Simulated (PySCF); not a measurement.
## pyridine: proton affinities at several levels

Structure: `c1ccncc1` (C5H5N). Atom numbers as in the mapped SMILES `[cH:1]1[cH:2][cH:3][n:4][cH:5][cH:6]1`. These are map numbers, not IUPAC locants.

All levels share the PBE0-D3(BJ)/def2-SVP structures and the GFN2-xTB thermal terms; only the single-point energies (PySCF) change. Values are proton affinities (298 K, kJ/mol).

| level | N4 | time |
| --- | --- | --- |
| ωB97M-D3(BJ)/def2-TZVP (grid 3) | 933 | 42 s |
| PBE0-D3(BJ)/6-31+G* | 934 | 7.5 s |
| M06/def2-TZVP (grid 3) | 934 | 46 s |
| CAM-B3LYP-D3(BJ)/def2-TZVP | 938 | 23 s |
| BP86-D3(BJ)/def2-TZVP | 940 | 53 s |
| PBE0-D3(BJ)/def2-TZVP | 944 | – |
| BHandHLYP/def2-TZVP | 947 | 17 s |
| PBE0-D3(BJ)/cc-pVDZ | 947 | 7.1 s |
| PBE0-D3(BJ)/6-31G* | 949 | 5.3 s |
| PBE0-D3(BJ)/def2-SVP | 950 | 6.5 s |
| TPSSh-D3(BJ)/def2-TZVP (grid 3) | 951 | 40 s |
| HF/def2-TZVP | 957 | 6.4 s |
| PBE0-D3(BJ)/6-31G | 975 | 3.3 s |

Times are wall times for all single points of a level on 1 thread of Arm Neoverse V1, a shared host; the dash marks the run that also made the structures. BP86 ran on a slower path of this set-up, which computes the density-fitting integrals anew in every SCF cycle while the other levels store them. So the times needn't show the usual order of cost, and those levels read slower than they are.

Hartree-Fock leaves out electron correlation, so its proton affinities can be off by tens of kJ/mol.

The spread: 41 kJ/mol, from 933 to 975.

Differences come from unrounded values, so a last digit can differ from that of the printed terms.
